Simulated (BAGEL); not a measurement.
# C2HF2O (SMILES O=[C]C(F)F) at UHF/3-21G (density fitting with qzvpp-jkfit)

Aim: the vertical ionisation energy of C2HF2O at UHF/3-21G (density fitting with qzvpp-jkfit), from 2 runs. 

The calculation is run with BAGEL 1.2.2.

4 further runs of the same task are left out: 2 that didn't finish, 2 set aside as unsound or not needed. Runs told in other sessions of the task aren't counted.

### Step 1. The molecule

C2HF2O: 6 atoms, total charge 0, spin state doublet. SMILES: `O=[C]C(F)F`. The coordinates come from a GFN2-xTB relaxation. This is one conformer, not always the lowest.

Bond lengths: O1–C2 1.179 Å, C2–C3 1.508 Å, C3–F4 1.355 Å, C3–F5 1.345 Å, C3–H6 1.106 Å. Angles: O1–C2–C3 130.9°, C2–C3–F4 113.0°, C2–C3–F5 111.6°, F4–C3–F5 106.7°, C2–C3–H6 108.3°, F4–C3–H6 108.7°, F5–C3–H6 108.4°.

### Step 2. A single-point energy at UHF/3-21G (density fitting with qzvpp-jkfit)

Input file calc.json:

```json
{ "bagel" : [

{
  "title" : "molecule",
  "basis" : "3-21g",
  "df_basis" : "qzvpp-jkfit",
  "angstrom" : true,
  "geometry" : [
    { "atom" : "O", "xyz" : [       0.874420,      -1.726950,       0.579190 ] },
    { "atom" : "C", "xyz" : [       0.910850,      -0.610640,       0.202210 ] },
    { "atom" : "C", "xyz" : [      -0.196900,       0.371530,      -0.083060 ] },
    { "atom" : "F", "xyz" : [      -1.316320,      -0.218130,      -0.568970 ] },
    { "atom" : "F", "xyz" : [       0.178190,       1.291610,      -0.988950 ] },
    { "atom" : "H", "xyz" : [      -0.450240,       0.892590,       0.859590 ] }
  ]
},

{ "title" : "uhf", "nopen" : 1 },

{ "title" : "print", "file" : "orbitals.molden", "orbitals" : true }

]}
```

Command:

```bash
$ BAGEL_NUM_THREADS=1 BAGEL calc.json > calc.out
```

Output:

```text
* using 1 threads per process

  ===============================================================
  ===============================================================

  *** Geometry ***

  { "atom" : "O", "xyz" : [      1.652414,     -3.263463,      1.094510 ] },
  { "atom" : "C", "xyz" : [      1.721257,     -1.153942,      0.382122 ] },
  { "atom" : "C", "xyz" : [     -0.372087,      0.702090,     -0.156961 ] },
  { "atom" : "F", "xyz" : [     -2.487484,     -0.412206,     -1.075197 ] },
  { "atom" : "F", "xyz" : [      0.336730,      2.440789,     -1.868845 ] },
  { "atom" : "H", "xyz" : [     -0.850830,      1.686751,      1.624390 ] },

  Number of auxiliary basis functions:      399

  Since a DF basis is specified, we compute 2- and 3-index integrals:
    o Being stored without compression. Storage requirement is 0.007 GB

  Number of basis functions:       47
  Number of electrons      :       39

    * METHOD: MOLECULE                             0.10

  *** Open-shell HF ***

  === Nuclear Repulsion ===
   165.4371985482

      * DIIS with orbital gradients will be used.

  === UHF iteration (3-21g) ===
      0       -347.81911664          0.07226425           0.04
      1       -347.92579787          0.06011179           0.04
      2       -347.97547379          0.04799981           0.04
      3       -348.05679625          0.00304492           0.04
      4       -348.05760090          0.00130864           0.04
      5       -348.05798149          0.00047778           0.05
      6       -348.05810681          0.00027967           0.04
      7       -348.05818084          0.00019536           0.04
      8       -348.05826591          0.00013201           0.04
      9       -348.05835102          0.00006810           0.04
     10       -348.05839487          0.00003971           0.04
     11       -348.05840994          0.00003191           0.04
     12       -348.05842606          0.00003004           0.04
     13       -348.05843193          0.00002904           0.04
     14       -348.05843871          0.00002885           0.04
     15       -348.05844152          0.00002870           0.04
     16       -348.05844845          0.00002736           0.07
     17       -348.05844968          0.00002581           0.04
     18       -348.05845726          0.00002248           0.04
     19       -348.05846114          0.00001434           0.04
     20       -348.05846517          0.00001148           0.04
     21       -348.05846925          0.00000768           0.04
     22       -348.05847124          0.00000580           0.04
     23       -348.05847245          0.00000394           0.04
     24       -348.05847262          0.00000235           0.04
     25       -348.05847262          0.00000108           0.04
     26       -348.05847263          0.00000065           0.04
     27       -348.05847263          0.00000034           0.04
     28       -348.05847263          0.00000018           0.04
     29       -348.05847263          0.00000011           0.04
     30       -348.05847263          0.00000009           0.04
     31       -348.05847263          0.00000009           0.04
     32       -348.05847263          0.00000009           0.04
     33       -348.05847263          0.00000009           0.04
     34       -348.05847263          0.00000009           0.04
     35       -348.05847263          0.00000009           0.04
     36       -348.05847263          0.00000007           0.04
     37       -348.05847263          0.00000004           0.04
     38       -348.05847263          0.00000003           0.04
     39       -348.05847263          0.00000001           0.04
    * SCF iteration converged.

    * S^2 (UHF) is 0.7803

    * Permanent dipole moment:
           (   -0.021370,    -0.580336,    -0.552269) a.u.

    * METHOD: UHF                                  1.69

    * METHOD: PRINT                                0.00

  ===============================================================
```

Run time: 2.1 s. Hardware: 1 thread of Arm Neoverse V2, shared host; peak memory 0.083 GiB.

### Step 3. The singlet cation, same level

Input file input.json:

```json
{ "bagel" : [

{
  "title" : "molecule",
  "basis" : "3-21g",
  "df_basis" : "qzvpp-jkfit",
  "angstrom" : true,
  "geometry" : [
    { "atom" : "O", "xyz" : [       0.874420,      -1.726950,       0.579190 ] },
    { "atom" : "C", "xyz" : [       0.910850,      -0.610640,       0.202210 ] },
    { "atom" : "C", "xyz" : [      -0.196900,       0.371530,      -0.083060 ] },
    { "atom" : "F", "xyz" : [      -1.316320,      -0.218130,      -0.568970 ] },
    { "atom" : "F", "xyz" : [       0.178190,       1.291610,      -0.988950 ] },
    { "atom" : "H", "xyz" : [      -0.450240,       0.892590,       0.859590 ] }
  ]
},

{ "title" : "hf", "charge" : 1 },

{ "title" : "print", "file" : "orbitals.molden", "orbitals" : true }

]}
```

Command:

```bash
$ BAGEL_NUM_THREADS=1 BAGEL input.json > input.out
```

Output:

```text
* using 1 threads per process

  ===============================================================
  ===============================================================

  *** Geometry ***

  { "atom" : "O", "xyz" : [      1.652414,     -3.263463,      1.094510 ] },
  { "atom" : "C", "xyz" : [      1.721257,     -1.153942,      0.382122 ] },
  { "atom" : "C", "xyz" : [     -0.372087,      0.702090,     -0.156961 ] },
  { "atom" : "F", "xyz" : [     -2.487484,     -0.412206,     -1.075197 ] },
  { "atom" : "F", "xyz" : [      0.336730,      2.440789,     -1.868845 ] },
  { "atom" : "H", "xyz" : [     -0.850830,      1.686751,      1.624390 ] },

  Number of auxiliary basis functions:      399

  Since a DF basis is specified, we compute 2- and 3-index integrals:
    o Being stored without compression. Storage requirement is 0.007 GB

  Number of basis functions:       47
  Number of electrons      :       39

    * METHOD: MOLECULE                             0.09

  *** RHF ***

  === Nuclear Repulsion ===
   165.4371985482

      * DIIS with orbital gradients will be used.

  === RHF iteration (3-21g) ===
      0       -347.38493818          0.04254594           0.02
      1       -347.42697332          0.04694631           0.02
      2       -347.69518976          0.00602488           0.02
      3       -347.70053976          0.00207451           0.02
      4       -347.70158947          0.00041445           0.02
      5       -347.70168505          0.00016088           0.02
      6       -347.70169986          0.00008505           0.02
      7       -347.70170429          0.00005142           0.02
      8       -347.70170620          0.00003100           0.02
      9       -347.70170688          0.00001345           0.02
     10       -347.70170701          0.00000446           0.02
     11       -347.70170701          0.00000254           0.02
     12       -347.70170702          0.00000121           0.02
     13       -347.70170702          0.00000048           0.02
     14       -347.70170702          0.00000029           0.02
     15       -347.70170702          0.00000015           0.02
     16       -347.70170702          0.00000009           0.02
     17       -347.70170702          0.00000006           0.02
     18       -347.70170702          0.00000004           0.02
     19       -347.70170702          0.00000002           0.02
     20       -347.70170702          0.00000001           0.02
     21       -347.70170702          0.00000001           0.02
    * SCF iteration converged.

    * Permanent dipole moment:
           (   -1.123179,     0.222611,    -1.292246) a.u.

    * METHOD: HF                                   0.47

    * METHOD: PRINT                                0.00

  ===============================================================
```

Run time: 0.8 s. Hardware: 1 thread of Arm Neoverse V2, shared host; peak memory 0.083 GiB.

### Step 4. Outcome

At UHF/3-21G (density fitting with qzvpp-jkfit):

| quantity | value |
| --- | --- |
| doublet C2HF2O: total energy | -348.05847 Eh |
| doublet C2HF2O: dipole moment | 2.04 D |
| doublet C2HF2O: ⟨S²⟩ | 0.780 |
| singlet cation: total energy | -347.70171 Eh |
| singlet cation: HOMO energy | -22.69 eV |
| singlet cation: LUMO energy | -8.49 eV |
| singlet cation: HOMO–LUMO gap | 14.21 eV |
| vertical ionisation energy (to the singlet cation) | 9.708 eV |

In words: The vertical ionisation energy comes to 9.71 eV (937 kJ/mol).
